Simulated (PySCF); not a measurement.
Gas-phase reaction: 3 (CH3)3SiF + CH3SiH3 = CH3SiF3 + 3 C2H5 + 3 CH3SiH2

Energies from PySCF, thermal terms from the rigid-rotor harmonic-oscillator model, ideal gas at 1 bar. † marks an energy on the PBE0/def2-TZVP geometry and frequencies; other levels use their own. MP2 freezes the core. 6-31G* has spherical d functions here. Open shells (unrestricted): C2H5 (multiplicity 2), CH3SiH2 (multiplicity 2); the rest are closed-shell singlets. CH3SiH2: computed as isolated molecules; such fragments, hydroxides, amides, oligomers or adducts are transient or little studied in the gas. MP2 isn't extrapolated to the basis-set limit.

```json
[
 {"level": "HF/6-31G*", "ΔH°(298 K), kJ": "…"},
 {"level": "M06-2X/def2-TZVP†", "ΔH°(298 K), kJ": "1218"},
 {"level": "MP2/def2-SVP†", "ΔH°(298 K), kJ": "1195"},
 {"level": "PBE/def2-TZVP†", "ΔH°(298 K), kJ": "…"},
 {"level": "PBE0/def2-SVP†", "ΔH°(298 K), kJ": "…"},
 {"level": "r2SCAN/def2-TZVP†", "ΔH°(298 K), kJ": "1145"},
 {"level": "LDA/def2-TZVP†", "ΔH°(298 K), kJ": "1346"},
 {"level": "ωB97M-V/def2-TZVP†", "ΔH°(298 K), kJ": "…"},
 {"level": "ωB97X-V/def2-TZVP†", "ΔH°(298 K), kJ": "1252"}
]
```

**Question.** Some entries are withheld; supply them.

**Answer.** 
- HF/6-31G*, ΔH°(298 K), kJ: 890
- PBE/def2-TZVP†, ΔH°(298 K), kJ: 1161
- PBE0/def2-SVP†, ΔH°(298 K), kJ: 1171
- ωB97M-V/def2-TZVP†, ΔH°(298 K), kJ: 1267
